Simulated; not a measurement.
Write a Python script for the program through its Python package that makes a geometry optimisation of C3H9NO, SMILES CCOCN. Level of theory: B3LYP, def2-SVP basis, multiplicity 1.

```yaml
atoms:
  - { symbol: C, position_ang: [-1.7557, -0.0944, -1.1899] }
  - { symbol: C, position_ang: [-0.4511, -0.5554, -0.7513] }
  - { symbol: O, position_ang: [-0.0032, 0.3063, 0.2701] }
  - { symbol: C, position_ang: [1.3706, -0.0950, 0.7519] }
  - { symbol: N, position_ang: [1.6947, 0.8099, 1.7754] }
  - { symbol: H, position_ang: [-2.2094, -0.6646, -1.9991] }
  - { symbol: H, position_ang: [-1.7046, 0.9818, -1.5647] }
  - { symbol: H, position_ang: [-2.4713, -0.0229, -0.3711] }
  - { symbol: H, position_ang: [0.2564, -0.5245, -1.5512] }
  - { symbol: H, position_ang: [-0.5355, -1.5751, -0.3477] }
  - { symbol: H, position_ang: [1.2307, -1.1202, 1.1843] }
  - { symbol: H, position_ang: [2.0493, -0.0789, -0.0406] }
  - { symbol: H, position_ang: [0.8911, 0.8440, 2.4643] }
  - { symbol: H, position_ang: [1.6249, 1.7598, 1.3985] }
```

The script, `opt_c3h9no.py`:
```python
"""Minimum-energy structure of C3H9NO."""

import dft as az
import numpy as np
import pandas as pd

BASIS = "def2-SVP"
FUNCTIONAL = "b3lyp"

GEOMETRY = """
C    -1.75570   -0.09440   -1.18990
C    -0.45110   -0.55540   -0.75130
O    -0.00320    0.30630    0.27010
C     1.37060   -0.09500    0.75190
N     1.69470    0.80990    1.77540
H    -2.20940   -0.66460   -1.99910
H    -1.70460    0.98180   -1.56470
H    -2.47130   -0.02290   -0.37110
H     0.25640   -0.52450   -1.55120
H    -0.53550   -1.57510   -0.34770
H     1.23070   -1.12020    1.18430
H     2.04930   -0.07890   -0.04060
H     0.89110    0.84400    2.46430
H     1.62490    1.75980    1.39850
"""


def main() -> None:
    c3h9no = az.Crystal.molecule()
    for line in GEOMETRY.strip().splitlines():
        symbol, *xyz = line.split()
        c3h9no = c3h9no.atom(symbol, [float(v) for v in xyz])

    calc = c3h9no.calculation()
    calc = calc.basis(gaussian=BASIS)
    calc = calc.functional(FUNCTIONAL)
    symbols = [site.symbol for site in c3h9no.cartesian_sites]
    start = np.array([site.position_ang for site in c3h9no.cartesian_sites], dtype=float)
    def progress(event):
        if event["event"] == "relax_step":
            row = event["data"]
            print(f"step {row['step']:3d}  E = {row['lagrangian_ev']:.6f} eV  max force {row['allowed_force_max_ev_ang']:.4f} eV/A")


    summary = calc.relax(force_tolerance=0.005).session().plan().execute(on_event=progress).report
    end = np.array(summary["positions_ang"])

    for key in ("converged", "free_energy_ev", "reference_energy_ev", "n_frozen", "n_occupied", "n_virtual"):
        print(f"{key:22s} {summary[key]}")

    print("bond        before    after (A)")
    for i, j in [(0, 1), (0, 5), (0, 6), (0, 7), (1, 2), (1, 8), (1, 9), (2, 3), (3, 4), (3, 10), (3, 11), (4, 12), (4, 13)]:
        d0, d1 = (np.linalg.norm(xyz[i] - xyz[j]) for xyz in (start, end))
        print(f"{symbols[i]}{i}-{symbols[j]}{j}".ljust(10), f"{d0:8.4f} {d1:8.4f}")

    charges = summary["charge_distribution"]
    table = pd.DataFrame({"atom": symbols, "mulliken": charges["mulliken_charges_e"], "lowdin": charges["lowdin_charges_e"]})
    print(table.round(3).to_string())
    print("dipole (e A):", np.round(charges["dipole_moment_e_ang"], 4) + 0.0)


if __name__ == "__main__":
    main()
```

Output of `python opt_c3h9no.py`:
```text
step   1  E = -6789.216340 eV  max force 4.1960 eV/A
step   2  E = -6789.608611 eV  max force 1.7792 eV/A
step   3  E = -6789.698520 eV  max force 0.2386 eV/A
step   4  E = -6789.702726 eV  max force 0.0578 eV/A
step   5  E = -6789.703083 eV  max force 0.0314 eV/A
step   6  E = -6789.703138 eV  max force 0.0075 eV/A
step   7  E = -6789.703142 eV  max force 0.0018 eV/A
converged              True
free_energy_ev         -6789.703396133219
reference_energy_ev    -6789.703396133219
n_frozen               0
n_occupied             [21, 21]
n_virtual              [94, 94]
bond        before    after (A)
C0-C1        1.4515   1.5182
C0-H5        1.0889   1.1014
C0-H6        1.1407   1.1012
C0-H7        1.0898   1.1012
C1-O2        1.4094   1.4080
C1-H8        1.0683   1.1118
C1-H9        1.0999   1.1118
O2-C3        1.5101   1.4199
C3-N4        1.4041   1.4253
C3-H10       1.1214   1.1099
C3-H11       1.0435   1.1099
N4-H12       1.0590   1.0204
N4-H13       1.0243   1.0204
   atom  mulliken  lowdin
0     C     0.006   0.007
1     C     0.175   0.024
2     O    -0.398  -0.009
3     C     0.240  -0.003
4     N    -0.201   0.106
5     H     0.008   0.004
6     H     0.019   0.001
7     H     0.019   0.001
8     H    -0.017  -0.026
9     H    -0.017  -0.026
10    H    -0.013  -0.034
11    H    -0.013  -0.034
12    H     0.095  -0.005
13    H     0.095  -0.005
dipole (e A): [-0.1081 -0.0441 -0.1075]
```

These settings explore the input space; basis and method may be short of convergence. The end point is the stationary point reached from this start; no frequency run checks that it is a minimum, and the basis set is modest. The Löwdin charges here are taken after orthogonalising the functions within each atom; they differ from plain Löwdin charges, and their signs can be unphysical. b3lyp holds the VWN-RPA fit, as in Gaussian; the form of ORCA and Turbomole is b3lyp5. Wall time of the script: 37 s on 1 thread of Arm Neoverse V2, with other jobs on the host, peak memory 0.37 GiB.

(Lines on the test bed's own set-up are left out of the output.)
